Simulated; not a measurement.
C6H4F2 can be A, `Fc1ccc(F)cc1`, or B, `Fc1ccccc1F`.

Isolated molecules relaxed with PBE0-D4/def2-TZVP; ΔE leaves out vibrations. CCSD(T)/CBS is the MP2 limit (def2-TZVPP, def2-QZVPP) plus CCSD(T) − MP2 in def2-TZVPP, frozen cores. Functionals use def2-TZVPP. B3LYP here is the variant with VWN-RPA as its local correlation; programs differ in this.

A:

```xyz
12

F     0.762    2.589   -0.124
C     0.384    1.305   -0.062
C     0.915    0.498    0.925
C     0.523   -0.830    0.989
C    -0.384   -1.305    0.062
F    -0.762   -2.589    0.124
C    -0.915   -0.498   -0.925
C    -0.523    0.830   -0.989
H     1.624    0.910    1.632
H     0.915   -1.496    1.747
H    -1.624   -0.910   -1.632
H    -0.915    1.496   -1.747
```

B:

```xyz
12

F     2.411   -1.145    0.168
C     1.213   -0.571    0.063
C     0.776   -0.087   -1.153
C    -0.475    0.507   -1.238
C    -1.276    0.611   -0.111
C    -0.832    0.123    1.109
C     0.412   -0.467    1.189
F     0.859   -0.943    2.350
H     1.423   -0.183   -2.015
H    -0.821    0.889   -2.191
H    -2.253    1.075   -0.178
H    -1.436    0.191    2.006
```

**Question.** Which is lower in electronic energy at CCSD(T)/CBS, and by how much? (An estimate is asked.)

**Answer.** The calculation gave: A, by 3.0 kcal/mol.

**Question.** Give E(B) − E(A) in kcal/mol with MP2/def2-TZVPP, LDA (SPW92), CCSD(T)/def2-SVP, B3LYP-D4, B2PLYP, ωB97M-V, HF/def2-TZVPP. (Estimate.)

**Answer.** The program gave: MP2/def2-TZVPP 3.1, LDA (SPW92) 3.1, CCSD(T)/def2-SVP 3.1, B3LYP-D4 3.1, B2PLYP 3.1, ωB97M-V 3.2, HF/def2-TZVPP 3.1. None reverses the order clearly.

**Question.** Does the order hold for the free energy at 298.15 K (harmonic terms from PBE0-D4)? (Estimate.)

**Answer.** The calculation gave: Yes: G(B) − G(A) = +2.6 kcal/mol.

Largest T1 diagnostic: 0.012.

Leaving LDA and LC-ωPBE aside and taking each functional with its dispersion term where it has one, the values, not all of them listed here, spread over 0.4 kcal/mol, from revPBE-D4 to CAM-B3LYP-D4.

Wall times of runs on species here (12 atoms): revPBE-D4/def2-TZVPP single point (2 runs), 2 to 4.4 s each; CAM-B3LYP-D4/def2-TZVPP single point (2 runs), 2.1 to 4.9 s each; B3LYP-D4/def2-TZVPP single point (2 runs), 4.5 to 5.5 s each; B97M-V/def2-TZVPP single point (2 runs), 3.7 to 7.5 s each; CCSD(T)/def2-TZVPP single point (2 runs), 4.8 to 15 s each; PBE0-D4/def2-TZVP vibrational analysis (2 runs), 72 to 99 s each. They ran on one NVIDIA H100 GPU, with 2 threads of AMD EPYC 7R13. The hosts and some GPUs were shared, so the times are rough. The program was a development build.
